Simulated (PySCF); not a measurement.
# Level sweep

Species: C₄H₉Cl.
SMILES: `CC[C@H](C)Cl`

PySCF, dipoles from the SCF density, polarisabilities from static response with core orbitals frozen. Geometry: PBE0-D3(BJ)/def2-SVP, one conformer, isolated molecule.

The anisotropy is √(½[(α1 − α2)² + (α2 − α3)² + (α3 − α1)²]).

```json
{"level": "LDA/def2-SVPD", "μ (D)": "2.184", "α (au)": "68.90", "anisotropy (au)": "14.25"}
{"level": "PBE/def2-SVPD", "μ (D)": "2.166", "α (au)": "67.88", "anisotropy (au)": "14.11"}
{"level": "B3LYP/def2-SVPD", "μ (D)": "2.201", "α (au)": "66.02", "anisotropy (au)": "13.33"}
{"level": "PBE0/def2-SVPD", "μ (D)": "2.233", "α (au)": "65.34", "anisotropy (au)": "13.24"}
{"level": "BHandHLYP/def2-SVPD", "μ (D)": "2.277", "α (au)": "63.75", "anisotropy (au)": "12.63"}
{"level": "CAM-B3LYP/def2-SVPD", "μ (D)": "2.230", "α (au)": "65.01", "anisotropy (au)": "12.77"}
{"level": "wB97X-D/def2-SVPD", "μ (D)": "2.266", "α (au)": "64.77", "anisotropy (au)": "12.67"}
{"level": "LC-wPBE/def2-SVPD", "μ (D)": "2.262", "α (au)": "63.22", "anisotropy (au)": "12.23"}
{"level": "HF/def2-SVPD", "μ (D)": "2.401", "α (au)": "61.63", "anisotropy (au)": "11.88"}
{"level": "PBE0/6-31G*", "μ (D)": "2.234", "α (au)": "52.78", "anisotropy (au)": "13.14"}
{"level": "PBE0/6-31+G*", "μ (D)": "2.291", "α (au)": "59.42", "anisotropy (au)": "12.66"}
{"level": "PBE0/def2-SVP", "μ (D)": "1.985", "α (au)": "53.85", "anisotropy (au)": "12.11"}
{"level": "PBE0/aug-cc-pVDZ", "μ (D)": "2.205", "α (au)": "66.37", "anisotropy (au)": "13.74"}
{"level": "PBE0/def2-TZVP", "μ (D)": "2.115", "α (au)": "62.10", "anisotropy (au)": "13.77"}
{"level": "PBE0/def2-TZVPD", "μ (D)": "2.170", "α (au)": "66.62", "anisotropy (au)": "13.69"}
```

The dipole runs from 1.98 D (PBE0/def2-SVP) to 2.40 D (HF/def2-SVPD). No reference polarisability is at hand; against PBE0 in the largest diffuse basis at hand (def2-TZVPD) the other PBE0 rows deviate by 6-31G* -21%, 6-31+G* -11%, def2-SVP -19%, def2-SVPD -2%, aug-cc-pVDZ 0%, def2-TZVP -7%. In one basis (def2-SVPD) the functionals order the polarisability from HF (lowest) to LDA (highest), a spread of 12%. With PBE0 the polarisability is 56.24 au without diffuse functions (mean of 6-31G*, def2-SVP and def2-TZVP) and 64.44 au with them (mean of 6-31+G*, def2-SVPD, aug-cc-pVDZ and def2-TZVPD).

Run times: 15 timed runs behind this (inputs of 14 atoms) needed 5.9 to 98 s of wall time each (median 53 s), on one thread (processor not recorded). Of these: TDDFT PBE0/6-31G*, 5.9 s; TDDFT HF/def2-SVPD, 17 s; TDDFT PBE0/def2-TZVPD, 29 s; TDDFT PBE0/def2-SVPD, 73 s; TDDFT BHandHLYP/def2-SVPD, 83 s; TDDFT B3LYP/def2-SVPD, 98 s. Each time covers all that its run computed.
